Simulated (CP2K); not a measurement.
**GFN2-xTB run of SiO2 (silicon dioxide molecule)**

Aim: the energy change on altering one bond length of SiO2 (silicon dioxide molecule) at GFN2-xTB, from 2 runs. 

Program for the calculation: CP2K 2026.2.

9 further runs of the same task are left out: 7 that didn't finish, 2 set aside as unsound or not needed.

## Step 1: The structure to begin with

SiO2: 3 atoms, total charge 0, spin state singlet. As SMILES, `O=[Si]=O`. Geometry: relaxed at PBE0-D4/def2-TZVP.

Bond lengths: O1–Si2 1.506 Å, Si2–O3 1.506 Å. Angles: O1–Si2–O3 180.0°.

## Step 2: The energy at GFN2-xTB

File mol.inp:

```
&global
  project mol
  run_type ENERGY
  print_level MEDIUM
&end global
&force_eval
  method QS
  &dft
    &qs
      method XTB
      eps_default 1.0E-10
      &xtb
        gfn_type TBLITE
        &tblite
          method GFN2
        &end tblite
        check_atomic_charges F
      &end xtb
    &end qs
    &poisson
      periodic NONE
      poisson_solver ANALYTIC
    &end poisson
    # SCF settings
    &scf
      scf_guess ATOMIC
      eps_scf 1.0E-07
      max_scf 150
      added_mos 8
      &diagonalization
        algorithm STANDARD
      &end diagonalization
      &mixing
        method DIRECT_P_MIXING
        alpha 0.4
      &end mixing
    &end scf
    # extra output
    &print
      &moments
        periodic F
        reference COM
        max_moment 1
      &end moments
      &mo ON
        energies T
        occupation_numbers T
        ndigits 6
        &each
          qs_scf 0
        &end each
        add_last NUMERIC
      &end mo
      &hirshfeld OFF
      &end hirshfeld
    &end print
  &end dft
  &subsys
    # box in angstrom
    &cell
      abc 17.4 18.5 17
      periodic NONE
    &end cell
    &coord
      O      0.697730     1.229600     0.518760
      Si    -0.000010     0.000000     0.000000
      O     -0.697730    -1.229610    -0.518760
    &end coord
    &topology
      &center_coordinates
      &end center_coordinates
    &end topology
  &end subsys
&end force_eval
```

Run with:

```bash
$ OMP_NUM_THREADS=1 cp2k.psmp mol.inp > mol.out
```

Standard output:

```text
CP2K| version string:                                       CP2K version 2026.2
[...]
 GLOBAL| Method name                                                        CP2K
[...]
 GLOBAL| Run type                                                         ENERGY
[...]
                             - Atoms:                                          3
[...]
                             - Spherical basis functions:                     17
[...]
 Number of electrons:                                                         16
[...]
  *** SCF run converged in    21 steps ***
[...]
  Fermi energy:                                                -0.24424009548319
[...]
 TB_DIPOLE| Moment [Debye]         -0.00002512       0.00000931      -0.00000107
 TB_DIPOLE| Derivative [a.u.]       0.00000000       0.00000000       0.00000000
[...]
 ENERGY| Total FORCE_EVAL ( QS ) energy [hartree]             -9.966538888694769
[...]
```

Wall time 0.28 s (1 thread of Arm Neoverse V1, shared host).

## Step 3: The distorted shape

File run.inp:

```
&GLOBAL
  PROJECT_NAME run
  RUN_TYPE ENERGY
  PRINT_LEVEL MEDIUM
&END GLOBAL

&FORCE_EVAL
  METHOD Quickstep
  &DFT
    CHARGE 0
    MULTIPLICITY 1
    ! Quickstep
    &QS
      METHOD XTB
      EPS_DEFAULT 1.0E-10
      &XTB
        GFN_TYPE TBLITE
        &TBLITE
          METHOD GFN2
        &END TBLITE
        CHECK_ATOMIC_CHARGES F
      &END XTB
    &END QS
    ! isolated system
    &POISSON
      PERIODIC NONE
      POISSON_SOLVER ANALYTIC
    &END POISSON
    ! SCF settings
    &SCF
      SCF_GUESS ATOMIC
      EPS_SCF 1.0E-07
      MAX_SCF 150
      ADDED_MOS 8
      &DIAGONALIZATION
        ALGORITHM STANDARD
      &END DIAGONALIZATION
      &MIXING
        METHOD DIRECT_P_MIXING
        ALPHA 0.4
      &END MIXING
    &END SCF
    &PRINT
      &MOMENTS
        PERIODIC F
        REFERENCE COM
        MAX_MOMENT 1
      &END MOMENTS
      &MO ON
        ENERGIES T
        OCCUPATION_NUMBERS T
        NDIGITS 6
        &EACH
          QS_SCF 0
        &END EACH
        ADD_LAST NUMERIC
      &END MO
      &HIRSHFELD OFF
      &END HIRSHFELD
    &END PRINT
  &END DFT
  ! structure
  &SUBSYS
    ! box in angstrom
    &CELL
      ABC [angstrom] 17.6 18.8 17.2
      PERIODIC NONE
    &END CELL
    &COORD
      O      0.907039     1.598457     0.674378
      Si    -0.000010     0.000000     0.000000
      O     -0.697730    -1.229610    -0.518760
    &END COORD
    &TOPOLOGY
      &CENTER_COORDINATES
      &END CENTER_COORDINATES
    &END TOPOLOGY
  &END SUBSYS
&END FORCE_EVAL
```

Run with:

```bash
$ OMP_NUM_THREADS=1 cp2k.psmp run.inp > run.out
```

Standard output:

```text
CP2K| version string:                                       CP2K version 2026.2
[...]
 GLOBAL| Method name                                                        CP2K
[...]
 GLOBAL| Run type                                                         ENERGY
[...]
                             - Atoms:                                          3
[...]
                             - Spherical basis functions:                     17
[...]
 Number of electrons:                                                         16
[...]
  *** SCF run converged in    31 steps ***
[...]
  Fermi energy:                                                -0.32838952985112
[...]
 TB_DIPOLE| Moment [Debye]         -0.83832400      -1.47730125      -0.62326713
 TB_DIPOLE| Derivative [a.u.]       0.00000000       0.00000000       0.00000000
[...]
 ENERGY| Total FORCE_EVAL ( QS ) energy [hartree]             -9.842782452352511
[...]
```

Run time: 0.28 s. Hardware: 1 thread of Arm Neoverse V1, shared host.

## Step 4: Results

Level: GFN2-xTB.

```
                                                          quantity         value
                                         first shape: total energy   -9.96654 Eh
            first shape: dipole moment (from atomic charges alone)        0.00 D
                                          first shape: HOMO energy     -13.42 eV
                                          first shape: LUMO energy      -5.73 eV
                                        first shape: HOMO–LUMO gap       7.69 eV
                                    first shape: dispersion energy  -2.85 kJ/mol
                                     distorted shape: total energy   -9.84278 Eh
        distorted shape: dipole moment (from atomic charges alone)        1.81 D
                                      distorted shape: HOMO energy     -12.06 eV
                                      distorted shape: LUMO energy      -8.04 eV
                                    distorted shape: HOMO–LUMO gap       4.02 eV
                                distorted shape: dispersion energy  -2.79 kJ/mol
energy change with the O1–Si2 bond stretched from 1.506 to 1.958 Å      3.368 eV
```

What this shows: With the O1–Si2 bond stretched from 1.506 to 1.958 Å the energy rises by 3.37 eV (325 kJ/mol). The first shape isn't relaxed at this level, so the change isn't measured from a minimum. The dipole (distorted shape) comes from point charges on the atoms alone, without atomic dipoles, so it is partial.
